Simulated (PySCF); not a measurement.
# Level of theory and bond dissociation enthalpies: 1,2-dimethoxyethane

Structure: `COCCOC` (C4H10O2). Optimised structure (Å), atoms numbered from 1:
```
C     2.7058    0.5421    0.0042
O     1.6470   -0.2717    0.3960
C     0.4675   -0.0338   -0.3081
C    -0.5867   -0.9973    0.2094
O    -1.8068   -0.8707   -0.4592
C    -2.6355    0.1449    0.0168
H     2.9623    0.4041   -1.0652
H     3.5828    0.2753    0.6102
H     2.4839    1.6168    0.1617
H     0.1353    1.0179   -0.1780
H     0.6022   -0.1949   -1.3976
H    -0.2262   -2.0256    0.0522
H    -0.7024   -0.8534    1.3020
H    -2.8535    0.0244    1.0964
H    -3.5837    0.0876   -0.5361
H    -2.2135    1.1574   -0.1318
```

All levels share the PBE0-D3(BJ)/def2-SVP structures and the GFN2-xTB thermal terms; only the single-point energies (PySCF) change. Values are bond dissociation enthalpies (298 K, kJ/mol).

| level | C3–C4 | O2–C3 | C1–O2 | C3–H | C1–H | time |
| --- | --- | --- | --- | --- | --- | --- |
| HSE06/def2-TZVP | 314 | 319 | 325 | 368 | 384 | 4.9 min |
| PBE0-D3(BJ)/def2-TZVP | 324 | 328 | 332 | 370 | 386 | – |
| PBE0-D3(BJ)/ma-def2-SVP | 332 | 334 | 339 | 370 | 386 | 74 s |
| PBE0-D3(BJ)/def2-SV(P) | 341 | 345 | 349 | 365 | 382 | 41 s |
| PBE0-D3(BJ)/6-31G | 345 | 310 | 312 | 373 | 394 | 30 s |
| LDA/def2-TZVP | 376 | 410 | 410 | 404 | 426 | 2.8 min |

Times are wall times for all single points of a level on 1 thread of Arm Neoverse N1, a shared host; the dash marks the run that also made the structures. HSE06, LDA ran on a slower path of this set-up, which computes the density-fitting integrals anew in every SCF cycle while the other levels store them. So the times needn't show the usual order of cost, and those levels read slower than they are.

The widest spread is that of O2–C3: 100 kJ/mol, from 310 to 410.

Known limits: the order of C3–C4 and O2–C3, of O2–C3 and C1–O2 is undecided: the gaps lie inside the method's error (some 10 kJ/mol, one structure a species).
